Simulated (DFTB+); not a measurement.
# C4H6 (1,2-butadiene): DFTB1

What is the energy change on altering one bond length of C4H6 (1,2-butadiene) at DFTB1? 

The calculation is run with DFTB+ 25.1.

6 further runs of the same task are left out: 6 set aside as unsound or not needed.

## Step 1: The molecule

The species is C4H6 (10 atoms), meant as a singlet with charge 0. As SMILES, `C=C=CC`. The coordinates come from a PBE0-D4/def2-TZVP relaxation.

Bond lengths: C1–C2 1.301 Å, C2–C3 1.301 Å, C3–C4 1.498 Å, C1–H5 1.086 Å, C1–H6 1.086 Å, C3–H7 1.089 Å, C4–H8 1.094 Å, C4–H9 1.090 Å, C4–H10 1.094 Å. Some angles: C1–C2–C3 179.8°, C2–C3–C4 124.8°, C2–C1–H5 121.3°, C2–C1–H6 121.3°, C2–C3–H7 117.8°, C4–C3–H7 117.3°, C3–C4–H8 110.7°, C3–C4–H9 111.2°, C3–C4–H10 110.7°, H5–C1–H6 117.4°.

## Step 2: Energy and forces at DFTB1

The input, dftb_in.hsd:

```
Geometry = {
  TypeNames = {
    "C" "H"
  }
  TypesAndCoordinates [Angstrom] = {
    1 -1.028170 1.640200 -0.807680
    1 -0.215030 0.655980 -0.558970
    1 0.595630 -0.329840 -0.305630
    1 0.514080 -1.216670 0.898340
    2 -1.938560 1.489100 -1.379480
    2 -0.821990 2.645600 -0.453790
    2 1.393720 -0.527930 -1.019220
    2 0.380720 -2.261210 0.601840
    2 -0.317990 -0.932190 1.542300
    2 1.437620 -1.163020 1.482300
  }
}

Hamiltonian = DFTB {
  SCC = No
  SlaterKosterFiles = Type2FileNames {
    Prefix = "slakos/"
    Separator = ""
    Suffix = ".spl"
    LowerCaseTypeName = Yes
  }
  MaxAngularMomentum = {
    C = "p"
    H = "s"
  }
  Filling = Fermi {
    Temperature [Kelvin] = 300
  }
}

Analysis = {
  PrintForces = Yes
}

Options = {
  WriteResultsTag = Yes
}

ParserOptions = {
  ParserVersion = 14
}
```

Command:

```bash
dftb+ > run.log
```

Standard output:

```text
|  DFTB+ development version (commit: a23bfb2)

Reading input file 'dftb_in.hsd'
Parser version: 14

--------------------------------------------------------------------------------
Reading SK-files:
./slakos/cc.spl
./slakos/ch.spl
./slakos/hh.spl
Done.

Processed input in HSD format written to 'dftb_pin.hsd'

Starting initialization...
--------------------------------------------------------------------------------
OpenMP threads:              1
Chosen random seed:          303111357
Current stacksize:           unlimited
Mode:                        Static calculation
Self consistent charges:     No
Spin polarisation:           No
Nr. of up electrons:            11.000000
Nr. of down electrons:          11.000000
Periodic boundaries:         No
Electronic solver:           Relatively robust
Electronic temperature:              0.950045E-03 H      0.258520E-01 eV
Included shells:             C:  s, p
                             H:  s
Extra options:
                             Mulliken analysis
                             Force calculation
Force type                   original

--------------------------------------------------------------------------------

***  Geometry step: 0

Total Energy:                       -9.0681901904 H         -246.7580 eV
Extrapolated to 0K:                 -9.0681901904 H         -246.7580 eV
Total Mermin free energy:           -9.0681901904 H         -246.7580 eV
Force related energy:               -9.0681901904 H         -246.7580 eV

--------------------------------------------------------------------------------
--------------------------------------------------------------------------------
--------------------------------------------------------------------------------
Missing                                +       0.00 (100.0%)       0.00 (100.0%)
Total                                  =       0.00 (100.0%)       0.00 (100.0%)
--------------------------------------------------------------------------------
```

detailed.out:

```text
Fermi distribution function

 Total charge:     0.00000000

 Atomic gross charges (e)
 Atom           Charge
    1      -0.26966314
    2      -0.06666555
    3      -0.13155488
    4      -0.20066875
    5       0.13499226
    6       0.13499392
    7       0.12902505
    8       0.09191823
    9       0.08569899
   10       0.09192387

Nr. of electrons (up):     22.00000000
Atom populations (up)
 Atom       Population
    1       4.26966314
    2       4.06666555
    3       4.13155488
    4       4.20066875
    5       0.86500774
    6       0.86500608
    7       0.87097495
    8       0.90808177
    9       0.91430101
   10       0.90807613

l-shell populations (up)
 Atom Sh.   l       Population
    1   1   0       1.25441474
    1   2   1       3.01524840
    2   1   0       1.21204810
    2   2   1       2.85461745
    3   1   0       1.20812706
    3   2   1       2.92342783
    4   1   0       1.25876249
    4   2   1       2.94190626
    5   1   0       0.86500774
    6   1   0       0.86500608
    7   1   0       0.87097495
    8   1   0       0.90808177
    9   1   0       0.91430101
   10   1   0       0.90807613

Orbital populations (up)
 Atom Sh.   l   m       Population  Label
    1   1   0   0       1.25441474  s
    1   2   1  -1       0.95885580  p_y
    1   2   1   0       1.06587038  p_z
    1   2   1   1       0.99052222  p_x
    2   1   0   0       1.21204810  s
    2   2   1  -1       0.94311523  p_y
    2   2   1   0       0.96284213  p_z
    2   2   1   1       0.94866008  p_x
    3   1   0   0       1.20812706  s
    3   2   1  -1       0.96404803  p_y
    3   2   1   0       0.96952919  p_z
    3   2   1   1       0.98985061  p_x
    4   1   0   0       1.25876249  s
    4   2   1  -1       0.97849455  p_y
    4   2   1   0       0.95724577  p_z
    4   2   1   1       1.00616594  p_x
    5   1   0   0       0.86500774  s
    6   1   0   0       0.86500608  s
    7   1   0   0       0.87097495  s
    8   1   0   0       0.90808177  s
    9   1   0   0       0.91430101  s
   10   1   0   0       0.90807613  s

Fermi level:                        -0.1488046121 H           -4.0492 eV
Band energy:                        -9.3376112945 H         -254.0893 eV
TS:                                  0.0000000000 H            0.0000 eV
Band free energy (E-TS):            -9.3376112945 H         -254.0893 eV
Extrapolated E(0K):                 -9.3376112945 H         -254.0893 eV
Output electrons (q):     22.0000000000

Energy H0:                          -9.3376112945 H         -254.0893 eV
Total Electronic energy:            -9.3376112945 H         -254.0893 eV
Repulsive energy:                    0.2694211041 H            7.3313 eV
Total energy:                       -9.0681901904 H         -246.7580 eV
Extrapolated to 0:                  -9.0681901904 H         -246.7580 eV
Total Mermin free energy:           -9.0681901904 H         -246.7580 eV
Force related energy:               -9.0681901904 H         -246.7580 eV

Non-constrained calculation

Non-SCC calculation

Total Forces
    1     -0.007757296986      0.009708590203     -0.002783444807
    2     -0.006572086292      0.004575794565      0.002214574413
    3      0.013495468624     -0.020652200325      0.009492311193
    4     -0.001341168033      0.003722435210     -0.002972426524
    5     -0.006685299724     -0.000732954410     -0.004282185817
    6      0.001261941103      0.007511798111      0.002365318846
    7      0.007768849849     -0.003164867074     -0.005441122976
    8     -0.000423146522     -0.002452052678     -0.001693579987
    9     -0.002475390273      0.000661667662      0.002156124460
   10      0.002728128253      0.000821788736      0.000944431200

Maximal derivative component:        0.206522E-01 au

Dipole moment:    0.10798395   -0.19482283    0.11295529 au
Dipole moment:    0.27446784   -0.49519028    0.28710373 Debye
```

Wall time 0.04 s (1 thread of Intel Xeon Platinum 8375C at 2.90GHz (Ice Lake), shared host).

## Step 3: The distorted shape

The input, mol.xyz:

```xyz
10

C     -1.131253     1.137532    -0.984614
C     -0.318113     0.153312    -0.735904
C      0.492547    -0.832508    -0.482564
C      0.410997    -1.719338     0.721406
H     -2.041643     0.986432    -1.556414
H     -0.821990     2.645600    -0.453790
H      1.290637    -1.030598    -1.196154
H      0.277637    -2.763878     0.424906
H     -0.421073    -1.434858     1.365366
H      1.334537    -1.665688     1.305366
```

The input, dftb_in.hsd:

```
# DFTB1 energy and gradient
Geometry = xyzFormat {
  <<< "mol.xyz"
}

Hamiltonian = DFTB {
  SCC = No
  SlaterKosterFiles = Type2FileNames {
    Prefix = "slakos/"
    Separator = ""
    Suffix = ".spl"
    LowerCaseTypeName = Yes
  }
  MaxAngularMomentum = {
    C = "p"
    H = "s"
  }
  Filling = Fermi {
    Temperature [Kelvin] = 300
  }
}

Analysis = {
  PrintForces = Yes
}

Options = {
  WriteResultsTag = Yes
}

InputVersion = 25.1
```

Command:

```bash
dftb+ > output.log
```

Standard output:

```text
|  DFTB+ development version (commit: a23bfb2)

Reading input file 'dftb_in.hsd'
Parser version: 14

--------------------------------------------------------------------------------
Reading SK-files:
./slakos/cc.spl
./slakos/ch.spl
./slakos/hh.spl
Done.

Processed input in HSD format written to 'dftb_pin.hsd'

Starting initialization...
--------------------------------------------------------------------------------
OpenMP threads:              1
Chosen random seed:          303111413
Current stacksize:           unlimited
Mode:                        Static calculation
Self consistent charges:     No
Spin polarisation:           No
Nr. of up electrons:            11.000000
Nr. of down electrons:          11.000000
Periodic boundaries:         No
Electronic solver:           Relatively robust
Electronic temperature:              0.950045E-03 H      0.258520E-01 eV
Included shells:             C:  s, p
                             H:  s
Extra options:
                             Mulliken analysis
                             Force calculation
Force type                   original

--------------------------------------------------------------------------------

***  Geometry step: 0

Total Energy:                       -8.9964206235 H         -244.8051 eV
Extrapolated to 0K:                 -8.9964206235 H         -244.8051 eV
Total Mermin free energy:           -8.9964206235 H         -244.8051 eV
Force related energy:               -8.9964206235 H         -244.8051 eV

--------------------------------------------------------------------------------
--------------------------------------------------------------------------------
--------------------------------------------------------------------------------
Missing                                +       0.00 (100.0%)       0.00 (100.0%)
Total                                  =       0.00 (100.0%)       0.00 (100.0%)
--------------------------------------------------------------------------------
```

detailed.out:

```text
Fermi distribution function

 Total charge:    -0.00000000

 Atomic gross charges (e)
 Atom           Charge
    1      -0.26525945
    2      -0.07295809
    3      -0.05575453
    4      -0.19890731
    5       0.16746915
    6       0.01800670
    7       0.12914304
    8       0.09566897
    9       0.08572437
   10       0.09686714

Nr. of electrons (up):     22.00000000
Atom populations (up)
 Atom       Population
    1       4.26525945
    2       4.07295809
    3       4.05575453
    4       4.19890731
    5       0.83253085
    6       0.98199330
    7       0.87085696
    8       0.90433103
    9       0.91427563
   10       0.90313286

l-shell populations (up)
 Atom Sh.   l       Population
    1   1   0       1.31849994
    1   2   1       2.94675951
    2   1   0       1.20855146
    2   2   1       2.86440664
    3   1   0       1.20794515
    3   2   1       2.84780938
    4   1   0       1.25875512
    4   2   1       2.94015219
    5   1   0       0.83253085
    6   1   0       0.98199330
    7   1   0       0.87085696
    8   1   0       0.90433103
    9   1   0       0.91427563
   10   1   0       0.90313286

Orbital populations (up)
 Atom Sh.   l   m       Population  Label
    1   1   0   0       1.31849994  s
    1   2   1  -1       0.91333717  p_y
    1   2   1   0       1.05273694  p_z
    1   2   1   1       0.98068540  p_x
    2   1   0   0       1.20855146  s
    2   2   1  -1       0.93450389  p_y
    2   2   1   0       0.96903067  p_z
    2   2   1   1       0.96087207  p_x
    3   1   0   0       1.20794515  s
    3   2   1  -1       0.94222351  p_y
    3   2   1   0       0.94980423  p_z
    3   2   1   1       0.95578164  p_x
    4   1   0   0       1.25875512  s
    4   2   1  -1       0.97814179  p_y
    4   2   1   0       0.95649124  p_z
    4   2   1   1       1.00551916  p_x
    5   1   0   0       0.83253085  s
    6   1   0   0       0.98199330  s
    7   1   0   0       0.87085696  s
    8   1   0   0       0.90433103  s
    9   1   0   0       0.91427563  s
   10   1   0   0       0.90313286  s

Fermi level:                        -0.1795600079 H           -4.8861 eV
Band energy:                        -9.2565061190 H         -251.8823 eV
TS:                                  0.0000000000 H            0.0000 eV
Band free energy (E-TS):            -9.2565061190 H         -251.8823 eV
Extrapolated E(0K):                 -9.2565061190 H         -251.8823 eV
Output electrons (q):     22.0000000000

Energy H0:                          -9.2565061190 H         -251.8823 eV
Total Electronic energy:            -9.2565061190 H         -251.8823 eV
Repulsive energy:                    0.2600854956 H            7.0773 eV
Total energy:                       -8.9964206235 H         -244.8051 eV
Extrapolated to 0:                  -8.9964206235 H         -244.8051 eV
Total Mermin free energy:           -8.9964206235 H         -244.8051 eV
Force related energy:               -8.9964206235 H         -244.8051 eV

Non-constrained calculation

Non-SCC calculation

Total Forces
    1      0.021942167216      0.075868846778      0.030008482089
    2     -0.022593825498      0.033571212029     -0.000503834749
    3      0.021384782782     -0.029700195125      0.015204135953
    4     -0.002335176441      0.005459961019     -0.005270499165
    5     -0.008905593146      0.007313901703     -0.003773011665
    6     -0.017255711214     -0.088334547928     -0.030673109861
    7      0.007439077085     -0.003449843769     -0.005720501769
    8     -0.000167311524     -0.002377292036     -0.001909851020
    9     -0.002451680201      0.000678394141      0.002178482269
   10      0.002943270939      0.000969563189      0.000459707917

Maximal derivative component:        0.883345E-01 au

Dipole moment:    0.27169251   -0.74370296    0.11173101 au
Dipole moment:    0.69057352   -1.89030452    0.28399193 Debye
```

Wall time 0.04 s (1 thread of Intel Xeon Platinum 8375C at 2.90GHz (Ice Lake), shared host).

## Step 4: What came out

Level: DFTB1.

| quantity | value |
| --- | --- |
| first shape: total energy | -9.06819 Eh |
| first shape: dipole moment | 0.63 D |
| first shape: HOMO energy | -6.94 eV |
| first shape: LUMO energy | -1.16 eV |
| first shape: HOMO–LUMO gap | 5.79 eV |
| first shape: largest force on an atom | 1.359 eV/Å |
| distorted shape: total energy | -8.99642 Eh |
| distorted shape: dipole moment | 2.03 D |
| distorted shape: HOMO energy | -6.90 eV |
| distorted shape: LUMO energy | -2.87 eV |
| distorted shape: HOMO–LUMO gap | 4.03 eV |
| distorted shape: largest force on an atom | 4.890 eV/Å |
| energy change with the C1–H6 bond stretched from 1.086 to 1.628 Å | 1.953 eV |

With the C1–H6 bond stretched from 1.086 to 1.628 Å the energy rises by 1.95 eV (188 kJ/mol). The first shape isn't relaxed at this level, so the change isn't measured from a minimum. The largest force (first shape) is 1.36 eV/Å: the shape isn't a stationary point for this species at this level. The dipole (first shape) comes from point charges on the atoms alone, without atomic dipoles, so it is partial. The dipole (distorted shape) comes from point charges on the atoms alone, without atomic dipoles, so it is partial. Mulliken charges (distorted shape) run from -0.27 on C1 to +0.17 on H5.
